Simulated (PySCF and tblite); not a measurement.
C4H9NO, numbered as in [CH3:1][CH:2]([CH3:3])[C:4]([NH2:5])=[O:6].

Conformers came from 90 starts (ETKDG and KDG, MMFF94s, GFN2-xTB); geometries are PBE0-D3(BJ)/def2-SVP. Free energies are B3LYP-D3(BJ)/def2-TZVP (IEF-PCM, chloroform) single points with GFN2-xTB rigid-rotor and vibrational terms (modes under about 100 cm⁻¹ blended into free rotors). Symmetry numbers and mirror images are counted. Conformers within 3 kcal/mol (GFN2-xTB free energy) were kept, 8 at most. GIAO shieldings: WP04/pcSseg-1 (IEF-PCM, chloroform). Shifts are against TMS (¹H), TMS (¹³C), NH3 (¹⁵N) at the same level. (PySCF 2.14, tblite 0.8.)

Torsions listed: C1–C2–C4–O6, O6–C4–N5–H5. Of a mirror pair one member is shown.

| conformer | shape | weight % | dipole D |
| --- | --- | --- | --- |
| 1 | 44°, -179° | 81.5 | 4.66 |
| 2 | -99°, -177° | 18.5 | 4.70 |

(1) How do the computed shifts compare with measured ones?

Answers

(1) 
```json
{"nucleus": "¹H", "signal": "H1/H3", "leading conformer": "1.11", "average": "1.11", "measured": "1.18", "medium": "not stated per compound (mostly CDCl3 or CCl4)"}
{"nucleus": "¹H", "signal": "H2", "leading conformer": "1.93", "average": "1.95", "measured": "2.44", "medium": "not stated per compound (mostly CDCl3 or CCl4)"}
{"nucleus": "¹³C", "signal": "C1/C3", "leading conformer": "22.9", "average": "22.9", "measured": "19.5", "medium": "not stated per compound (mostly CDCl3 or CCl4)"}
{"nucleus": "¹³C", "signal": "C2", "leading conformer": "40.9", "average": "41.5", "measured": "34.9", "medium": "not stated per compound (mostly CDCl3 or CCl4)"}
```

Measured values: Pretsch, Buehlmann, Badertscher, Structure Determination of Organic Compounds, 4th ed. (2009). Mean difference for ¹H: -0.28 ppm, scatter 0.21 ppm. Mean difference for ¹³C: 5.00 ppm, scatter 1.60 ppm. The computed shifts are unscaled and lack vibrational corrections.


¹⁵N shifts are against a computed isolated NH3 molecule, about 20 ppm from the liquid.

Time and hardware: the run behind this (15 atoms in its input) took 77 s of wall time on one thread of Arm Neoverse V2. The host was shared with other jobs.
